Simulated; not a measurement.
in.yaml

```yaml
crystal:
  periodic: [false, false, false]
  atoms:
    - {symbol: As, position_ang: [0.031969, 0.000000, 0.000000]}
    - {symbol: H, position_ang: [-0.214355, 0.000000, 1.829972]}
    - {symbol: H, position_ang: [-0.973788, -1.139440, 0.000000]}
    - {symbol: H, position_ang: [-0.973791, 1.139438, 0.000000]}
    - {symbol: H, position_ang: [-0.214355, 0.000000, -1.829972]}
basis:
  gaussian: {orbitals: aug-cc-pVDZ}
total_charge: -1
magnetization: {spin_polarized: false}
hamiltonian: {xc: {name: PBE}, pseudopotentials: {relativity: none}}
correlation: {method: fic_mrcisd_q, electrons: outside_noble_gas}
```

```sh
$ dft run in.yaml --threads 1 --pin off --events-out ev --progress --plain --max-ram 2393MiB
```

(1) One thing in this input was set wrong on purpose, beside settings that are merely unusual. What is the gravest fault, and what does the program do?

## Answers

(1) Method needs an active space. How the run ends: refused.
```
Error: this correlation method needs an active space: name one as the reference
```

The CCSD(T)/aug-cc-pVDZ run behind this (5 atoms in its input) lasted 0.03 s of wall time on one thread of Arm Neoverse V1. The host was shared, so the time is rough. The program was a development build.
